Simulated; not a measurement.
# Nudged elastic band run: CH₃F₂S

Input:

```yaml
crystal:
  periodic: [false, false, false]
  atoms:
    - { symbol: H, position_ang: [0.035393, -0.290164, 0.896738] }
    - { symbol: C, position_ang: [-0.818987, -0.430603, 0.212337] }
    - { symbol: F, position_ang: [-0.374654, -0.269737, -1.065585] }
    - { symbol: F, position_ang: [-1.757086, 0.506356, 0.466767] }
    - { symbol: S, position_ang: [2.571335, 1.099826, 0.056762] }
    - { symbol: H, position_ang: [-1.272229, -1.433879, 0.299593] }
    - { symbol: H, position_ang: [1.616229, 0.8182, -0.86671] }
magnetization:
  spin_polarized: true
  initial_magnetization: 1
basis:
  gaussian: { orbitals: def2-SVP }
hamiltonian:
  xc: b3lyp
  dispersion: d4
neb:
  order_check: false
  images: 7
  f_tol: 0.05
  max_iterations: 60
  final_atoms:
    - { symbol: H, position_ang: [2.07784104, 0.79039622, 1.22199984] }
    - { symbol: C, position_ang: [-1.49172352, -0.26438891, 0.02138641] }
    - { symbol: F, position_ang: [-1.08045423, 0.75103762, -0.73742099] }
    - { symbol: F, position_ang: [-2.3871476, -1.00809846, -0.60982948] }
    - { symbol: S, position_ang: [2.18207422, -0.09088786, 0.20104143] }
    - { symbol: H, position_ang: [-0.66535515, -0.8238848, 0.4874538] }
    - { symbol: H, position_ang: [1.36476625, 0.64582518, -0.58472901] }
  initial_path:
    images:
      - { positions_ang: [[0.035393, -0.290164, 0.896738], [-0.818987, -0.430603, 0.212337], [-0.374654, -0.269737, -1.065585], [-1.757086, 0.506356, 0.466767], [2.571335, 1.099826, 0.056762], [-1.272229, -1.433879, 0.299593], [1.616229, 0.8182, -0.86671]] }
      - { positions_ang: [[0.14100831, -0.22263154, 0.74665854], [-0.82615711, -0.435206, 0.18267052], [-0.52635256, -0.37002657, -1.10311483], [-1.73162869, 0.51750598, 0.46289465], [2.46274585, 0.97676311, 0.14188066], [-1.21536509, -1.4135859, 0.39303569], [1.6957503, 0.94717992, -0.82412323]] }
      - { positions_ang: [[0.24662362, -0.15509908, 0.59657908], [-0.83332722, -0.439809, 0.15300403], [-0.67805111, -0.47031615, -1.14064465], [-1.70617139, 0.52865597, 0.45902231], [2.3541567, 0.85370021, 0.22699931], [-1.15850118, -1.3932928, 0.48647838], [1.7752716, 1.07615985, -0.78153645]] }
      - { positions_ang: [[0.35223892, -0.08756662, 0.44649962], [-0.84049733, -0.444412, 0.12333755], [-0.82974967, -0.57060572, -1.17817448], [-1.68071408, 0.53980595, 0.45514996], [2.24556755, 0.73063732, 0.31211797], [-1.10163728, -1.3729997, 0.57992106], [1.85479289, 1.20513977, -0.73894968]] }
      - { positions_ang: [[0.45785423, -0.02003416, 0.29642016], [-0.84766744, -0.449015, 0.09367106], [-0.98144823, -0.67089529, -1.21570431], [-1.65525678, 0.55095594, 0.45127762], [2.1369784, 0.60757442, 0.39723662], [-1.04477337, -1.3527066, 0.67336375], [1.93431419, 1.33411969, -0.69636291]] }
      - { positions_ang: [[0.86285093, 0.18257344, 0.52781508], [-1.00868146, -0.40285848, 0.0755999], [-1.00619973, -0.31541206, -1.09613348], [-1.83822948, 0.16119234, 0.18600084], [2.14825235, 0.43295885, 0.34818782], [-0.94991882, -1.22050115, 0.62688626], [1.79192721, 1.16204606, -0.66845443]] }
      - { positions_ang: [[1.26784764, 0.38518103, 0.75921], [-1.16969548, -0.35670195, 0.05752874], [-1.03095123, 0.04007116, -0.97656265], [-2.02120219, -0.22857126, -0.07927593], [2.15952631, 0.25834328, 0.29913902], [-0.85506426, -1.0882957, 0.58040878], [1.64954022, 0.98997244, -0.64054596]] }
      - { positions_ang: [[1.67284434, 0.58778863, 0.99060492], [-1.3307095, -0.31054543, 0.03945757], [-1.05570273, 0.39555439, -0.85699182], [-2.2041749, -0.61833486, -0.34455271], [2.17080026, 0.08372771, 0.25009022], [-0.76020971, -0.95609025, 0.53393129], [1.50715323, 0.81789881, -0.61263749]] }
      - { positions_ang: [[2.07784104, 0.79039622, 1.22199984], [-1.49172352, -0.26438891, 0.02138641], [-1.08045423, 0.75103762, -0.73742099], [-2.3871476, -1.00809846, -0.60982948], [2.18207422, -0.09088786, 0.20104143], [-0.66535515, -0.8238848, 0.4874538], [1.36476625, 0.64582518, -0.58472901]] }
```

Run as:

```bash
$ dft run input.yaml --threads 2 --pin off --max-ram 3072MiB --backend cpu --events-out ev --progress --plain --runs-dir out
```

Output, in part (warnings, iteration lines, the closing report on the highest movable image, with atoms numbered from 0):

```
NEB end point (image 0): max|allowed force component| = 2.097e-2 eV/Å (the criterion of neb.relax_end_points is 1.000e-2)
NEB end point (image 8): max|allowed force component| = 2.958e-2 eV/Å (the criterion of neb.relax_end_points is 1.000e-2)
NEB iter   1: max|band force component| = 1.282e2 eV/Å  barrier→ = 28.1286 eV  barrier← = 27.6061 eV  Δτ_max = 0.1961 Å  (584 SCF iters)
NEB iter   2: max|band force component| = 3.669e1 eV/Å  barrier→ = 10.1361 eV  barrier← = 9.6136 eV  Δτ_max = 0.1965 Å  (338 SCF iters)
NEB iter   3: max|band force component| = 1.918e1 eV/Å  barrier→ = 3.9159 eV  barrier← = 3.3934 eV  Δτ_max = 0.2000 Å  (384 SCF iters)
NEB iter   4: max|band force component| = 9.069e0 eV/Å  barrier→ = 1.6393 eV  barrier← = 1.1168 eV  Δτ_max = 0.2000 Å  (383 SCF iters)
NEB iter   5: max|band force component| = 3.832e0 eV/Å  barrier→ = 0.8696 eV  barrier← = 0.3471 eV  Δτ_max = 0.2000 Å  (377 SCF iters)
NEB iter   6: max|band force component| = 2.621e0 eV/Å  barrier→ = 0.9987 eV  barrier← = 0.4763 eV  Δτ_max = 0.1997 Å  (291 SCF iters)
NEB iter   7: max|band force component| = 2.282e0 eV/Å  barrier→ = 0.8519 eV  barrier← = 0.3294 eV  Δτ_max = 0.1936 Å  (259 SCF iters)
NEB iter   8: max|band force component| = 1.396e0 eV/Å  barrier→ = 0.7691 eV  barrier← = 0.2466 eV  Δτ_max = 0.1985 Å  (299 SCF iters)
NEB iter   9: max|band force component| = 1.246e0 eV/Å  barrier→ = 0.6831 eV  barrier← = 0.1606 eV  Δτ_max = 0.1988 Å  (278 SCF iters)
NEB iter  10: max|band force component| = 7.781e-1 eV/Å  barrier→ = 0.6464 eV  barrier← = 0.1240 eV  Δτ_max = 0.1998 Å  (309 SCF iters)
NEB iter  11: max|band force component| = 3.683e-1 eV/Å  barrier→ = 0.6359 eV  barrier← = 0.1134 eV  CI = image 3  Δτ_max = 0.2000 Å  (311 SCF iters)
NEB iter  12: max|band force component| = 3.462e-1 eV/Å  barrier→ = 0.6589 eV  barrier← = 0.1364 eV  CI = image 3  Δτ_max = 0.1756 Å  (348 SCF iters)
NEB iter  13: max|band force component| = 3.137e-1 eV/Å  barrier→ = 0.6504 eV  barrier← = 0.1279 eV  CI = image 3  Δτ_max = 0.1267 Å  (363 SCF iters)
NEB iter  14: max|band force component| = 4.001e-1 eV/Å  barrier→ = 0.6581 eV  barrier← = 0.1357 eV  CI = image 3  Δτ_max = 0.1990 Å  (334 SCF iters)
NEB iter  15: max|band force component| = 4.507e-1 eV/Å  barrier→ = 0.6671 eV  barrier← = 0.1446 eV  CI = image 3  Δτ_max = 0.2000 Å  (326 SCF iters)
NEB iter  16: max|band force component| = 3.899e-1 eV/Å  barrier→ = 0.6746 eV  barrier← = 0.1521 eV  CI = image 3  Δτ_max = 0.1983 Å  (340 SCF iters)
NEB iter  17: max|band force component| = 4.486e-1 eV/Å  barrier→ = 0.6768 eV  barrier← = 0.1543 eV  CI = image 3  Δτ_max = 0.2000 Å  (296 SCF iters)
NEB iter  18: max|band force component| = 3.617e-1 eV/Å  barrier→ = 0.6784 eV  barrier← = 0.1559 eV  CI = image 3  Δτ_max = 0.1999 Å  (262 SCF iters)
NEB iter  19: max|band force component| = 5.091e-1 eV/Å  barrier→ = 0.6857 eV  barrier← = 0.1632 eV  CI = image 3  Δτ_max = 0.1973 Å  (297 SCF iters)
NEB iter  20: max|band force component| = 4.728e-1 eV/Å  barrier→ = 0.7043 eV  barrier← = 0.1818 eV  CI = image 3  Δτ_max = 0.2000 Å  (272 SCF iters)
NEB iter  21: max|band force component| = 1.859e-1 eV/Å  barrier→ = 0.6920 eV  barrier← = 0.1695 eV  CI = image 3  Δτ_max = 0.1168 Å  (341 SCF iters)
NEB iter  22: max|band force component| = 1.352e-1 eV/Å  barrier→ = 0.6893 eV  barrier← = 0.1668 eV  CI = image 3  Δτ_max = 0.1495 Å  (260 SCF iters)
NEB iter  23: max|band force component| = 9.068e-2 eV/Å  barrier→ = 0.6883 eV  barrier← = 0.1658 eV  CI = image 3  Δτ_max = 0.2000 Å  (260 SCF iters)
NEB iter  24: max|band force component| = 1.402e-1 eV/Å  barrier→ = 0.6882 eV  barrier← = 0.1657 eV  CI = image 3  Δτ_max = 0.1002 Å  (297 SCF iters)
NEB iter  25: max|band force component| = 1.150e-1 eV/Å  barrier→ = 0.6881 eV  barrier← = 0.1657 eV  CI = image 3  Δτ_max = 0.1002 Å  (291 SCF iters)
NEB iter  26: max|band force component| = 5.780e-2 eV/Å  barrier→ = 0.6881 eV  barrier← = 0.1656 eV  CI = image 3  Δτ_max = 0.0996 Å  (261 SCF iters)
NEB iter  27: max|band force component| = 4.395e-2 eV/Å  barrier→ = 0.6881 eV  barrier← = 0.1656 eV  CI = image 3  Δτ_max = 0.0000 Å  (590 SCF iters)
Total energy: -17344.95617361 eV, -637.4153825466 hartree
Atom 0 at     0.717403    -0.125115     0.050659 Å, force     0.001493     0.000414     0.000092 eV/Å
Atom 1 at    -0.849345    -0.456669     0.007328 Å, force     0.001295     0.000753     0.000295 eV/Å
Atom 2 at    -1.098101    -1.020093    -1.163833 Å, force    -0.000465    -0.001311    -0.001003 eV/Å
Atom 3 at    -1.464170     0.711742     0.124493 Å, force    -0.000551     0.001098     0.000715 eV/Å
Atom 4 at     2.082294     0.373590     0.108657 Å, force    -0.002217     0.001390     0.000146 eV/Å
Atom 5 at    -1.020540    -1.129328     0.864749 Å, force    -0.000339    -0.000601    -0.000096 eV/Å
Atom 6 at     1.632460     1.645872     0.007849 Å, force     0.000785    -0.001744    -0.000149 eV/Å
Dipole moment:    -0.312166    -0.080706     0.183530 e Å
```

It converged. The profile has 3 maxima (images 1, 3, 5) with wells between them (images 2, 4): this band takes more than one step, which may be the mechanism or a detour left from its start path. A vibrational analysis at the climbing image gives one clearly imaginary mode, 484i cm⁻¹: a first-order saddle point.

Final band (atoms are numbered from 1 in the order of the input):

```json
{"image": "0", "path coordinate (Å)": "0.00", "energy (eV)": "0.00", "H1–C2 (Å)": "1.10", "H1–S5 (Å)": "3.01"}
{"image": "1", "path coordinate (Å)": "1.47", "energy (eV)": "0.01", "H1–C2 (Å)": "1.10", "H1–S5 (Å)": "3.20"}
{"image": "2", "path coordinate (Å)": "2.94", "energy (eV)": "0.00", "H1–C2 (Å)": "1.10", "H1–S5 (Å)": "2.99"}
{"image": "3", "path coordinate (Å)": "4.42", "energy (eV)": "0.69", "H1–C2 (Å)": "1.60", "H1–S5 (Å)": "1.45"}
{"image": "4", "path coordinate (Å)": "5.86", "energy (eV)": "0.58", "H1–C2 (Å)": "2.61", "H1–S5 (Å)": "1.35"}
{"image": "5", "path coordinate (Å)": "7.30", "energy (eV)": "0.61", "H1–C2 (Å)": "2.43", "H1–S5 (Å)": "1.36"}
{"image": "6", "path coordinate (Å)": "8.75", "energy (eV)": "0.60", "H1–C2 (Å)": "2.51", "H1–S5 (Å)": "1.36"}
{"image": "7", "path coordinate (Å)": "10.19", "energy (eV)": "0.55", "H1–C2 (Å)": "3.13", "H1–S5 (Å)": "1.35"}
{"image": "8", "path coordinate (Å)": "11.63", "energy (eV)": "0.52", "H1–C2 (Å)": "3.91", "H1–S5 (Å)": "1.35"}
```

The run took 7.2 min on 2 threads of Intel(R) Xeon(R) Platinum 8488C (Sapphire Rapids), with other jobs on the host, peak memory 0.22 GiB.
